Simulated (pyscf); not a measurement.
PySCF, gas phase, ωB97X-D3(BJ)/def2-SVP geometries. Correlated levels are frozen-core, on RHF or UHF. ΔMP2 is the change of the MP2 total energy from the triple- to the quadruple-zeta basis.

Question: For H₂C=NH (SMILES C=N) + CH₃• (SMILES [CH3]) -> •H₂C–NH–CH₃ (SMILES [CH2]NC), an addition (doublet surface; none broken, C–N formed), PBE/def2-TZVP gives ΔE‡ = 0.12 eV and ΔE = -1.20 eV (zero: the separated reactants). In which direction and how far do r²SCAN/def2-TZVP, ωB97M-D3(BJ)/def2-TZVP, CCSD(T)/def2-TZVPP + ΔMP2(QZVPP) move these?

Answer: r²SCAN: ΔE‡ = 0.22 eV, ΔE = -1.12 eV; ωB97M-D3(BJ): ΔE‡ = 0.40 eV, ΔE = -1.11 eV; CCSD(T): ΔE‡ = 0.46 eV, ΔE = -1.00 eV. PBE's barrier lies under all of them, by 0.11 to 0.34 eV. Its reaction energy lies under all of them, by 0.08 to 0.19 eV. Addition at the carbon end instead gives H₃C–CH₂–NH• (reaction energy -1.08 eV at ωB97M-D3(BJ), against -1.11 eV here); no saddle was located for it, so the two barriers can't be compared. •H₂C–NH–CH₃ lies 0.36 eV over its isomer H₃C–CH•–NH₂, and others may lie lower still (electronic energy, ωB97M-D3(BJ)). One saddle was located; it need not be the lowest between these sides. The CCSD(T) − MP2 part came from the unnamed code, without density fitting, on the same reference. A UHF reference is spin-contaminated (<S²> up to 1.00), which harms MP2 most.
